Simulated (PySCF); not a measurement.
**MgHCl (SMILES [MgH][Cl]): PBE0/STO-3G**

Aim: the vertical singlet–triplet gap of MgHCl at PBE0/STO-3G, from 2 runs. Input form: a Python script.

Program for the calculation: PySCF 2.14.0.

7 further runs of the same task are left out: 7 set aside as unsound or not needed.

**1. The structure to begin with**

MgHCl has 3 atoms, charge 0, and is taken as a singlet. As SMILES, `[MgH][Cl]`. Geometry: relaxed at PBE0-D4/def2-TZVP.

Bond lengths: Mg1–Cl2 2.187 Å, Mg1–H3 1.686 Å. Angles: Cl2–Mg1–H3 179.9°.

**2. A single-point energy at PBE0/STO-3G**

calc.py reads:

```python
from pyscf import gto, dft

mol = gto.Mole()
mol.atom = '''
Mg    -0.150000    -0.002000    -0.082600
Cl     1.766500    -0.265500     0.937500
H     -1.627500     0.202700    -0.868200
'''
mol.max_memory = 1860
mol.basis = 'sto-3g'
mol.verbose = 3
mol.build()

myscf = dft.RKS(mol, xc='pbe0')
myscf.grids.level = 5
myscf.conv_tol = 1e-10
myscf.kernel()
if not myscf.converged:
    myscf = myscf.newton().run(myscf.mo_coeff, myscf.mo_occ)

etot = myscf.e_tot
print('E(%s) = %.9f' % ('PBE0', etot))
```

Command:

```bash
$ OMP_NUM_THREADS=1 python calc.py
```

Output:

```text
converged SCF energy = -653.186686455305
E(PBE0) = -653.186686455
```

Run time: 1.9 s. Hardware: 1 thread of Arm Neoverse V1, shared host; peak memory 0.17 GiB.

**3. The triplet**

input.py reads:

```python
from pyscf import gto, dft

system = gto.M(
    atom='Mg -0.150000 -0.002000 -0.082600; Cl 1.766500 -0.265500 0.937500; H -1.627500 0.202700 -0.868200',
    verbose=4,
    spin=2,
    max_memory=1860,
    basis='sto-3g',
)

calc0 = dft.UKS(system, xc='pbe0')
calc0.grids.level = 5
calc0.conv_tol = 1e-10
calc0.kernel()
if not calc0.converged:
    calc0 = calc0.newton().run(calc0.mo_coeff, calc0.mo_occ)

energy = calc0.e_tot
print('Final energy', energy)
```

Command:

```bash
$ OMP_NUM_THREADS=1 python input.py
```

Output:

```text
PySCF version 2.14.0

[INPUT] num. atoms = 3
[INPUT] num. electrons = 30
[INPUT] charge = 0
[INPUT] spin (= nelec alpha-beta = 2S) = 2
[INPUT] symmetry False subgroup None
[INPUT] Mole.unit = angstrom
[INPUT] Symbol           X                Y                Z      unit          X                Y                Z       unit  Magmom
[INPUT]  1 Mg    -0.150000000000  -0.002000000000  -0.082600000000 AA   -0.283458918685  -0.003779452249  -0.156091377889 Bohr   0.0
[INPUT]  2 Cl     1.766500000000  -0.265500000000   0.937500000000 AA    3.338201199044  -0.501722286072   1.771618241780 Bohr   0.0
[INPUT]  3 H     -1.627500000000   0.202700000000  -0.868200000000 AA   -3.075529267730   0.383047485449  -1.640660221347 Bohr   0.0

nuclear repulsion = 55.4502018556742
number of shells = 11
number of NR pGTOs = 57
number of NR cGTOs = 19
basis = sto-3g
ecp = {}

[... 38 lines left out ...]
[... the frontier-level lines of each cycle are left out ...]
[... 7 lines left out ...]
[... 11 lines left out ...]
[... 11 lines left out ...]
[... 11 lines left out ...]
[... 5 lines left out ...]

cycle= 10 E= -652.910430725586  delta_E= -8.96e-09  |g|= 6.12e-06  |ddm|= 0.00032


cycle= 11 E= -652.910430725727  delta_E= -1.4e-10  |g|= 1.03e-06  |ddm|= 4.68e-05


cycle= 12 E= -652.910430725795  delta_E= -6.88e-11  |g|= 6.03e-07  |ddm|= 6.73e-05


Extra cycle  E= -652.910430725802  delta_E= -7.16e-12  |g|= 4.8e-07  |ddm|= 1.15e-05
converged SCF energy = -652.910430725802  <S^2> = 2.0004134  2S+1 = 3.0002756
Final energy -652.9104307258025
```

Run time: 3.9 s. Hardware: 1 thread of Arm Neoverse V1, shared host; peak memory 0.19 GiB.

**4. Results**

Level: PBE0/STO-3G.

| quantity | value |
| --- | --- |
| singlet: total energy | -653.18669 Eh |
| singlet: dipole moment | 3.07 D |
| singlet: HOMO energy | -5.05 eV |
| singlet: LUMO energy | 5.10 eV |
| singlet: HOMO–LUMO gap | 10.15 eV |
| triplet: total energy | -652.91043 Eh |
| triplet: dipole moment | 5.81 D |
| triplet: ⟨S²⟩ | 2.000 |
| vertical energy of the triplet above the singlet | 7.517 eV |

At this shape the triplet lies 7.52 eV (725 kJ/mol) above the singlet. In a minimal basis such a difference can be off by several eV, whatever the method. Mulliken charges (triplet) run from -0.55 on Cl2 to +0.57 on Mg1.
